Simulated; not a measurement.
# Band gap of A-type hexagonal La2O3 at several levels of theory

No measured value is used here.

| level (code) | value (eV) | cell (Å³/atom) |
|---|---|---|
| LDA+SOC | 3.69 (indirect) | 16.43 |
| RPBE | 3.90 | 16.43 |
| PBE-D4 | 3.85 | 16.24 |
| r²SCAN+SOC | 4.19 (indirect) | 16.43 |
| r²SCAN0 | 6.24 | 16.43 |

Computed values are for a static lattice. Spin–orbit coupling is included only where a level's name says +SOC; with heavier elements it mostly lowers gaps and can invert bands.  PBE-D4: the gap is read on the k mesh or supercell of the run alone and can be too large. Values are at one published cell (a = 3.934 Å, c = 6.13 Å; atoms relaxed with PBEsol), except PBE-D4, which is at the level's own equilibrium cell. Cutoffs and k meshes differ between the levels. The program's density-functional and Hartree–Fock values are scalar-relativistic unless marked +SOC, with PAW data made under PBE.

The program is a code for electronic structure.
